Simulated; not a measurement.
A run for the program: U-CCSD(T)/cc-pV(T+d)Z on SO, 2S+1 = 3, a point of a bond scan (R = 2.235 Å). Files ending in .json are basis or fitting sets from the Basis Set Exchange.

Input:
```yaml
crystal:
  periodic: [false, false, false]
  atoms:
    - {symbol: S, position_ang: [-0.00000000, -0.00000000, -0.49664829]}
    - {symbol: O, position_ang: [0.00000000, 0.00000000, 1.73826903]}
basis:
  gaussian:
    orbitals: cc-pV_T+d_Z.json
magnetization: {spin_polarized: true, initial_magnetization: 2}
correlation: {method: ccsd_t, electrons: outside_noble_gas}
scf: {omitted_lower_state_checks: [cluster_reference]}
```

Program output:

```
WARN dft: RAYON_NUM_THREADS=2 ignored (pool sized by the plan → 2); use --threads N
Functional definition: HF
these checks for a lower state are left out or cut short: cluster_reference
integrals: 0.06 GiB planned
410 factors; integrals over basis functions are off by at most 6.9e-4 eV
mean field: 0.11 GiB planned
mean field evaluation 1: about -12841.7831 eV, gradient 3.4e1 eV
mean field evaluation 2: about -12841.7900 eV, gradient 3.4e1 eV
mean field evaluation 4: about -12848.0744 eV, gradient 3.9e0 eV
mean field evaluation 8: about -12848.1525 eV, gradient 8.5e-1 eV
mean field evaluation 16: about -12852.0753 eV, gradient 5.9e-1 eV
mean field evaluation 32: about -12849.8591 eV, gradient 1.8e0 eV
mean field evaluation 64: about -12850.0011 eV, gradient 1.7e-1 eV
mean field evaluation 96: about -12851.6049 eV, gradient 5.3e-5 eV
mean field evaluation 128: about -12851.6049 eV, gradient 2.0e-6 eV
mean field evaluation 160: about -12852.0505 eV, gradient 1.8e0 eV
mean field evaluation 192: about -12851.2447 eV, gradient 1.1e-2 eV
mean field evaluation 224: about -12850.4476 eV, gradient 3.2e0 eV
mean field evaluation 256: about -12850.7409 eV, gradient 2.1e-1 eV
mean field evaluation 288: about -12851.8560 eV, gradient 2.7e-6 eV
mean field evaluation 320: about -12848.0628 eV, gradient 3.9e0 eV
mean field evaluation 352: about -12852.0581 eV, gradient 1.5e0 eV
mean field -12852.07411993 eV, -472.3050124586 hartree, gradient 3.6e-6 eV, S^2 2.797356; 24 other end points of the search recorded, 0 dependent functions left out
6 core orbitals not correlated
reference -12852.07411993 eV, -472.3050124586 hartree; 7, 5 occupied and 56, 58 virtual orbitals, 410 factors
second order -7.46916550 eV of doubles, -0.00000000 eV of singles
coupled cluster: 0.18 GiB planned
cycle   1  -8.27347261 eV  change   -8.0e-1 eV  update   8.8e-2
cycle   2  -8.64961268 eV  change   -3.8e-1 eV  update   4.5e-2
cycle   3  -8.78205337 eV  change   -1.3e-1 eV  update   4.1e-2
cycle   4  -8.92673857 eV  change   -1.4e-1 eV  update   3.1e-2
cycle   5  -9.00299371 eV  change   -7.6e-2 eV  update   1.8e-2
cycle   6  -9.05754687 eV  change   -5.5e-2 eV  update   1.0e-2
cycle   7  -9.08143841 eV  change   -2.4e-2 eV  update   6.2e-3
cycle   8  -9.09125851 eV  change   -9.8e-3 eV  update   3.5e-3
cycle   9  -9.09452567 eV  change   -3.3e-3 eV  update   2.0e-3
cycle  10  -9.09584639 eV  change   -1.3e-3 eV  update   1.1e-3
cycle  11  -9.09679450 eV  change   -9.5e-4 eV  update   6.0e-4
cycle  12  -9.09723893 eV  change   -4.4e-4 eV  update   2.8e-4
cycle  13  -9.09706855 eV  change    1.7e-4 eV  update   1.7e-4
cycle  14  -9.09677647 eV  change    2.9e-4 eV  update   1.3e-4
cycle  15  -9.09652047 eV  change    2.6e-4 eV  update   8.1e-5
cycle  16  -9.09656140 eV  change   -4.1e-5 eV  update   4.9e-5
cycle  17  -9.09667730 eV  change   -1.2e-4 eV  update   2.4e-5
cycle  18  -9.09672234 eV  change   -4.5e-5 eV  update   1.1e-5
cycle  19  -9.09672057 eV  change    1.8e-6 eV  update   5.9e-6
cycle  20  -9.09671098 eV  change    9.6e-6 eV  update   3.5e-6
cycle  21  -9.09670319 eV  change    7.8e-6 eV  update   1.9e-6
coupled cluster: 0.18 GiB planned
perturbative correction -0.54052310 eV, -0.0198638575 hartree
Total energy: -12861.71134622 eV, -472.6591739925 hartree
Checks for a lower state left out: cluster_reference
```

The run converged. Its determinant has ⟨S²⟩ = 2.80, a mixture of spin states.

Cost: around 5 core-seconds (rough).
